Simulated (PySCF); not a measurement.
One formula, C3H5ClO, several structures.

PySCF, wB97X-D/def2-SVPD, density fitting, gas phase; each molecule at its own PBE0-D3(BJ)/def2-SVP geometry, one conformer. Singlet excitations by full TDDFT with frozen cores, triplets by Tamm–Dancoff TDDFT and ionisation energies by ΔSCF, from the lowest of the holes tried. 

Torsions of the conformers computed, which needn't be the lowest (atom-mapped SMILES):
- `[CH2:1]=[C:2]([Cl:3])[CH2:4][OH:5]`: C1–C2–C4–O5 126°, H–O5–C4–C2 53°
- `[Cl:1][CH2:2][C@@H:3]1[CH2:4][O:5]1`: Cl1–C2–C3–C4 -92°
- `[CH2:1]=[C:2]([Cl:3])[O:4][CH3:5]`: C1–C2–O4–C5 133°
- `[CH3:1][O:2]/[CH:3]=[CH:4]/[Cl:5]`: C1–O2–C3–C4 0°
- `[CH3:1][O:2]/[CH:3]=[CH:4]\[Cl:5]`: C1–O2–C3–C4 0°

Reference: `C=C(Cl)CO`, with HOMO energy -9.60 eV, LUMO energy 1.27 eV, lowest singlet excitation 6.77 eV, lowest triplet excitation 4.27 eV, mean polarisability 56.5 au, dipole moment 1.59 D and vertical ionisation energy 9.97 eV.

Changes against it:

```
 molecule  Δ electronic energy (kcal/mol)  Δ HOMO energy (eV)  Δ LUMO energy (eV)  Δ lowest singlet excitation (eV)  Δ lowest triplet excitation (eV)  Δ mean polarisability (au)  Δ dipole moment (D)  Δ vertical ionisation energy (eV)
 ClC1COC1                            +7.4               -0.09               +0.88                             +0.45                             +2.59                        -4.6                -0.40                              +0.20
CO/C=C/Cl                            +8.2               +1.09               +0.83                             -0.71                             -0.10                        +0.5                +0.73                              -1.09
CO/C=C\Cl                           +10.5               +1.13               +0.87                             -0.74                             -0.02                        -0.5                -0.81                              -1.13
```

Rows whose labels were lost:

```csv
row,Δ electronic energy (kcal/mol),Δ HOMO energy (eV),Δ LUMO energy (eV),Δ lowest singlet excitation (eV),Δ lowest triplet excitation (eV),Δ mean polarisability (au),Δ dipole moment (D),Δ vertical ionisation energy (eV)
P,+8.6,-0.62,+0.78,+0.67,+2.50,-3.8,-1.05,+0.71
Q,+7.4,+0.65,+0.50,-0.34,-0.06,+0.8,-0.14,-0.70
```

Question: Which row belongs to which of `ClC[C@@H]1CO1` and `C=C(Cl)OC`?

Answer: P = `ClC[C@@H]1CO1` and Q = `C=C(Cl)OC`. P and Q are told apart most clearly by the lowest triplet excitation (+2.50 against -0.06 eV).

wB97X-D is run here without its empirical dispersion term; that term would change no orbital, density or response property at a fixed geometry.

Timing: 6 timed runs behind this (TDDFT wB97X-D/def2-SVPD; inputs of 10 atoms) took 27 s to 2.4 min of wall time each (median 54 s), on one thread of Arm Neoverse N1 (where recorded). Some hosts were shared with other jobs, which can slow a run.
